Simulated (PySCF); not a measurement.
Structure problem from calculated spectra and properties.

Elements present: C, H and O. Monoisotopic mass: 96.0211 u.

| Item | Value |
| --- | --- |
| 13C NMR | chemical shifts (computed TMS as zero) by class: 183.2 (1 C), 163.9 (2 C), 129.8 (2 C) ppm [GIAO PBE0/pcSseg-2] |
| NMR, other nuclei | isotropic shieldings of nuclei other than C and H, by class: -210 (1 O), 102 (1 O) ppm [GIAO PBE0/pcSseg-2] |
| Polarisability | 63.9 au [CAM-B3LYP/aug-cc-pVTZ] |
| Triplet | lowest triplet excitation (Tamm–Dancoff): 3.79 eV [TDA CAM-B3LYP/aug-cc-pVTZ] |
| Rotational structure | rotational constants A, B, C: 5.950, 2.741, 1.876 GHz [PBE0-D3(BJ)/def2-TZVP] |
| UV, first state | lowest singlet excitation: 4.23 eV (293 nm, f = 0.000) [TDDFT CAM-B3LYP/aug-cc-pVTZ] |
| 1H NMR | chemical shifts (computed TMS as zero) by class: 7.71 (2 H), 6.48 (2 H) ppm [GIAO PBE0/pcSseg-2] |
| Dipole | 4.16 D [CAM-B3LYP/aug-cc-pVTZ] |

Gas-phase values; electronic properties from PySCF, density fitting. Levels stand in brackets. Isolated species at its PBE0-D3(BJ)/def2-TZVP geometry, gas phase. Each NMR value is the plain mean over a class of atoms that symmetry, rotation or inversion makes alike.

**Question.** Which formula fits the mass and the elements?

**Answer.** C5H4O2 (calculated 96.0211). No other formula that holds each of these elements comes within 0.0003 u with a fitting electron parity and a possible valence count.

**Question.** What is the compound? Reason from the data.

**Answer.** Numbering: `[O:1]=[c:2]1[cH:3][cH:4][o:5][cH:6][cH:7]1`. Its formula, C5H4O2, gives 4 degrees of unsaturation: 1 ring and 3 π bonds in the structure found (Kekulé form). 5 carbons fall into 3 classes; from least to most shielded: ring carbonyl carbon [C2] (183.2 ppm), unsaturated ring CH carbon [C4/C6] (163.9 ppm, 2 C), unsaturated ring CH carbon [C3/C7] (129.8 ppm, 2 C). Hydrogen classes from least to most shielded: 2 H on 2 unsaturated ring CH carbons, C4/C6 (7.71 ppm), 2 H on 2 unsaturated ring CH carbons, C3/C7 (6.48 ppm). The other shieldings belong to: -210 ppm, carbonyl oxygen [O1]; 102 ppm, ring oxygen [O5]. The optimised geometry has point group C2v and is an asymmetric top. Structure: pyranone (`O=c1ccocc1`). Computed isomers that give other values at the same levels: `O=Cc1ccoc1` (rotational constant A: 8.275 GHz; this holds for the one conformer computed); `O=Cc1ccco1` (lowest singlet excitation: 3.91 eV (317 nm, f = 0.000)). The assignments are read from this structure; whether some other isomer fits the data as well wasn't checked.

Wall time of the runs with 11 atoms in the input: PBE0/pcSseg-2 NMR shielding, 87 s on 2 threads; TDDFT CAM-B3LYP/aug-cc-pVTZ (2 runs), 1.9 to 2.3 min each on 2 threads; PBE0-D3(BJ)/def2-TZVP geometry optimisation (2 runs), 3 to 6.3 min each on 1 to 2 threads. They ran on AMD EPYC or Arm Neoverse V2. The times give a sense of scale, and aren't a controlled comparison. The hosts were shared, so the times are rough.
